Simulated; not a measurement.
The input (input.yaml):

```yaml
crystal:
  periodic: [false, false, false]
  atoms:
    - { symbol: Al, position_ang: [0.0, 0.0, 0.0] }
    - { symbol: H, position_ang: [0.0, 0.0, 1.81] }
    - { symbol: Cl, position_ang: [1.9312, 0.0, -1.115] }
    - { symbol: C, position_ang: [-1.706, 0.0, -0.985] }
    - { symbol: H, position_ang: [-2.2662, -0.9305, -0.7558] }
    - { symbol: H, position_ang: [-2.3102, 0.8797, -0.6796] }
    - { symbol: H, position_ang: [-1.5043, 0.0508, -2.0753] }
    - { symbol: H, position_ang: [0.0, 0.0, 2.77] }
magnetization:
  spin_polarized: true
  initial_magnetization: 1
basis:
  gaussian: { orbitals: def2-SVP }
hamiltonian:
  xc: b3lyp
  dispersion: d4
relax:
  f_tol: 0.15
  max_steps: 25
  restrain:
    - { distance: [1, 7], at: 0.66, k: 30.0 }
    - { distance: [0, 1], at: 2.76, k: 30.0 }
```

Command:

```bash
$ dft run input.yaml --threads 2 --pin off --max-ram 3072MiB --backend cpu --events-out ev --progress --plain --runs-dir out
```

Hardware: 2 threads of AMD EPYC 9R45 96-Core Processor (Zen 5) (shared host).

Q: Roughly how long does this run take, and how much memory?

A: 7 s, with a peak of 0.21 GiB, for 6 ionic steps.
